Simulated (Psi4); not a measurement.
**SiPH3F− (SMILES F[SiH-]P): HSE06/def2-SVPD**

Aim: the energy change on altering one bond length of SiPH3F− at HSE06/def2-SVPD, from 2 runs. 

The calculation is run with Psi4 1.11.

### 1 The system as given

The species is SiPH3F− (6 atoms), meant as a singlet with charge -1. As SMILES, `F[SiH-]P`. Geometry: relaxed at GFN2-xTB. This is one conformer, not always the lowest.

Bond lengths: F1–Si2 1.693 Å, Si2–P3 2.254 Å, Si2–H4 1.511 Å, P3–H5 1.375 Å, P3–H6 1.378 Å. Angles: F1–Si2–P3 103.0°, F1–Si2–H4 93.4°, P3–Si2–H4 95.0°, Si2–P3–H5 89.3°, Si2–P3–H6 94.1°, H5–P3–H6 91.4°.

### 2 A single-point energy at HSE06/def2-SVPD

The input, calc.py:

```python
import psi4

psi4.set_memory(1600000000)
psi4.set_num_threads(1)
psi4.set_output_file('output.dat', False)

geom = psi4.geometry("""
-1 1
F     -2.75314199    -2.84201581     1.25031839
Si    -1.50116064    -0.90275996    -0.96389260
P      1.50535583     1.20417128     1.19699032
H      0.27009855    -2.90689011    -1.96195146
H      2.43814354     2.11673892    -1.04989404
H      0.04072360     3.33075568     1.52842939
units au
symmetry c1
no_reorient
no_com
""")

psi4.set_options({
    'basis': 'def2-SVPD',
    'reference': 'rks',
    'puream': True,
    'e_convergence': 1e-09,
    'd_convergence': 1e-08,
    'scf_type': 'pk',
    'dft_radial_points': 99,
    'dft_spherical_points': 590,
})

result, w = psi4.energy("hse06", molecule=geom, return_wfn=True)
print(f'hse06 energy: {result:.10f} Eh')
```

Run with:

```console
$ python calc.py
```

output.dat:

```text
[...]
  Running in c1 symmetry.
[...]
  Nuclear repulsion =  141.611045440840712
[...]
  Multiplicity = 1
[...]
  Nalpha       = 21
  Nbeta        = 21
[...]
    Number of basis functions: 95
[...]
   @RKS iter   1:  -731.82613832387221   -3.08754e-01   5.47665e-03 ADIIS/DIIS
[...]
   @RKS iter  12:  -731.97959910036002   -2.84217e-12   3.13414e-09 DIIS
[...]
    Orbital Energies [Eh]
    ---------------------
    Doubly Occupied:
       1A    -76.992625     2A    -66.034201     3A    -24.531199
       4A     -6.398466     5A     -5.111001     6A     -4.538671
       7A     -4.536573     8A     -4.533925     9A     -3.450425
      10A     -3.447848    11A     -3.444320    12A     -0.944362
      13A     -0.467675    14A     -0.315323    15A     -0.231374
      16A     -0.220723    17A     -0.208928    18A     -0.187014
      19A     -0.119788    20A     -0.085486    21A      0.017179
[...]
  @RKS Final Energy:  -731.97959910036002
   => Energetics <=
    Nuclear Repulsion Energy =            141.6110454408407122
    One-Electron Energy =               -1305.0884802657622004
    Two-Electron Energy =                 474.2176524001846474
    DFT Exchange-Correlation Energy =     -42.7198166756230790
    Empirical Dispersion Energy =           0.0000000000000000
    VV10 Nonlocal Energy =                  0.0000000000000000
    Total Energy =                       -731.9795991003600193
[...]
 Multipole Moments:
 ------------------------------------------------------------------------------------
     Multipole            Electronic (a.u.)      Nuclear  (a.u.)        Total (a.u.)
 ------------------------------------------------------------------------------------
 L = 1.  Multiply by 2.5417464519 to convert [e a0] to [Debye]
 Dipole X            :         21.4880602          -20.4652237            1.0228365
 Dipole Y            :         18.4252565          -17.6136080            0.8116485
 Dipole Z            :        -14.1557836           14.2298078            0.0740242
 Magnitude           :                                                    1.3078407
[...]
```

The script printed:

```text
hse06 energy: -731.9795991004 Eh
```

Run time: 45 s. Hardware: 1 thread of AMD EPYC 7R43 (Zen 3), shared host; peak memory 0.85 GiB.

### 3 The distorted shape at the same level

The input, input.json:

```json
{
  "schema_name": "qcschema_input",
  "schema_version": 1,
  "molecule": {
    "schema_name": "qcschema_molecule",
    "schema_version": 2,
    "symbols": ["F", "Si", "P", "H", "H", "H"],
    "geometry": [-4.25555552, -5.16917763, 3.90743395, -1.50116064, -0.90275996, -0.9638926, 1.50535583, 1.20417128, 1.19699032, 0.27009855, -2.90689011, -1.96195146, 2.43814354, 2.11673892, -1.04989404, 0.0407236, 3.33075568, 1.52842939],
    "molecular_charge": -1,
    "molecular_multiplicity": 1,
    "fix_symmetry": "c1",
    "fix_com": true,
    "fix_orientation": true
  },
  "driver": "energy",
  "model": {
    "method": "hse06",
    "basis": "def2-SVPD"
  },
  "keywords": {
    "puream": true,
    "e_convergence": 1e-09,
    "d_convergence": 1e-08,
    "scf_type": "pk",
    "dft_radial_points": 99,
    "dft_spherical_points": 590,
    "scf_properties": ["MAYER_INDICES", "MULLIKEN_CHARGES", "LOWDIN_CHARGES"]
  }
}
```

Run with:

```console
$ psi4 --qcschema input.json -n 1 --memory 1600MB
```

stdout:

```text
[...]
  Running in c1 symmetry.
[...]
  Nuclear repulsion =  110.459319653271280
[...]
  Multiplicity = 1
[...]
  Nalpha       = 21
  Nbeta        = 21
[...]
    Number of basis functions: 95
[...]
   @RKS iter   1:  -731.64510197577943   -5.03786e-01   7.32481e-03 ADIIS/DIIS
[...]
   @RKS iter  14:  -731.87356358599061   -3.33102e-11   6.63933e-09 DIIS
[...]
    Orbital Energies [Eh]
    ---------------------
    Doubly Occupied:
       1A    -77.061919     2A    -66.122361     3A    -24.381489
       4A     -6.467397     5A     -5.202078     6A     -4.607241
       7A     -4.605457     8A     -4.603228     9A     -3.542989
      10A     -3.536862    11A     -3.533992    12A     -0.743792
      13A     -0.535373    14A     -0.347342    15A     -0.274649
      16A     -0.193984    17A     -0.167208    18A     -0.085192
      19A     -0.039629    20A     -0.039411    21A     -0.038897
[...]
  @RKS Final Energy:  -731.87356358599061
   => Energetics <=
    Nuclear Repulsion Energy =            110.4593196532712795
    One-Electron Energy =               -1241.9394240201438606
    Two-Electron Energy =                 442.2320609438591532
    DFT Exchange-Correlation Energy =     -42.6255201629770326
    Empirical Dispersion Energy =           0.0000000000000000
    VV10 Nonlocal Energy =                  0.0000000000000000
    Total Energy =                       -731.8735635859906097
[...]
 Multipole Moments:
 ------------------------------------------------------------------------------------
     Multipole            Electronic (a.u.)      Nuclear  (a.u.)        Total (a.u.)
 ------------------------------------------------------------------------------------
 L = 1.  Multiply by 2.5417464519 to convert [e a0] to [Debye]
 Dipole X            :         37.4628041          -33.9869455            3.4758586
 Dipole Y            :         42.8195912          -38.5580644            4.2615268
 Dipole Z            :        -41.4326482           38.1438478           -3.2888004
 Magnitude           :                                                    6.4076838
[...]
  Mulliken Charges: (a.u.)
   Center  Symbol    Alpha    Beta     Spin     Total
       1     F     4.94933  4.94933  0.00000 -0.89866
       2    SI     6.97159  6.97159  0.00000  0.05681
       3     P     7.75829  7.75829  0.00000 -0.51657
       4     H     0.49221  0.49221  0.00000  0.01557
       5     H     0.41972  0.41972  0.00000  0.16056
       6     H     0.40886  0.40886  0.00000  0.18228
   Total alpha = 21.00000, Total beta = 21.00000, Total charge = -1.00000
  Lowdin Charges: (a.u.)
   Center  Symbol    Alpha    Beta     Spin     Total
[...]
```

The result, in JSON:

```text
{
 "driver": "energy",
 "model": {
  "method": "hse06",
  "basis": "def2-SVPD"
 },
 "success": true,
 "return_result": -731.8735635859906,
 "properties": {
  "calcinfo_nbasis": 95,
  "calcinfo_nmo": 95,
  "calcinfo_nalpha": 21,
  "calcinfo_nbeta": 21,
  "calcinfo_natom": 6,
  "nuclear_repulsion_energy": 110.45931965327128,
  "return_energy": -731.8735635859906,
  "scf_one_electron_energy": -1241.9394240201439,
  "scf_two_electron_energy": 442.23206094385915,
  "scf_xc_energy": -42.62552016297703,
  "scf_dipole_moment": [3.4758586112919048, 4.261526792751724, -3.288800360538403],
  "scf_total_energy": -731.8735635859906,
  "scf_iterations": 14
 }
}
```

It took 56 s on 1 thread of AMD EPYC 7R43 (Zen 3), shared host; peak memory 0.82 GiB.

### 4 What came out

Level: HSE06/def2-SVPD.

| quantity | value |
| --- | --- |
| first shape: total energy | -731.97960 Eh |
| first shape: HOMO energy | 0.47 eV |
| first shape: LUMO energy | 4.41 eV |
| first shape: HOMO–LUMO gap (to an unbound level, set by the basis) | 3.94 eV |
| distorted shape: total energy | -731.87356 Eh |
| distorted shape: HOMO energy | -1.06 eV |
| distorted shape: LUMO energy | 0.65 eV |
| distorted shape: HOMO–LUMO gap (to an unbound level, set by the basis) | 1.71 eV |
| energy change with the F1–Si2 bond stretched from 1.693 to 3.724 Å | 2.885 eV |

**Reading.** With the F1–Si2 bond stretched from 1.693 to 3.724 Å the energy rises by 2.89 eV (67 kcal/mol). The first shape isn't relaxed at this level, so the change isn't measured from a minimum. The HOMO (first shape) lies at positive energy, 0.47 eV; only total energies tell whether the electron is bound.
